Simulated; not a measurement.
Input (wB97X/def2-TZVPD):

Input:
```yaml
crystal:
  periodic: [false, false, false]
  atoms:
    - {symbol: S, position_ang: [0.00000000, 0.00000000, 0.00000000]}
basis:
  gaussian:
    orbitals: def2-TZVPD
hamiltonian:
  xc: {name: wB97X}
total_charge: -1
magnetization: {spin_polarized: true, initial_magnetization: 1}
scf: {lower_state_search: full}
```

Output:

```
Functional definition: wB97X
integrals: 0.01 GiB planned
296 factors; their error is unknown
integrals: 0.04 GiB planned
60 factors; integrals over basis functions are off by at most 2.2e-4 eV
mean field: 0.13 GiB planned
mean field evaluation 1: about -10834.4316 eV, gradient 1.2e1 eV
mean field evaluation 2: about -10834.9473 eV, gradient 8.4e0 eV
mean field evaluation 4: about -10835.1769 eV, gradient 2.6e-1 eV
mean field evaluation 8: about -10835.1955 eV, gradient 3.8e-3 eV
mean field evaluation 16: about -10834.4486 eV, gradient 1.2e1 eV
mean field evaluation 32: about -10835.1955 eV, gradient 3.3e-4 eV
mean field evaluation 64: about -10835.1955 eV, gradient 6.0e-5 eV
mean field -10835.19549482 eV, -398.1860900753 hartree, gradient 2.2e-5 eV, S^2 0.755367; 3 other end points of the search recorded, 0 dependent functions left out
reference -10835.19547301 eV, -398.1860892738 hartree; 9, 8 occupied and 37, 38 virtual orbitals, 296 factors
Total energy: -10835.19547301 eV, -398.1860892738 hartree
```
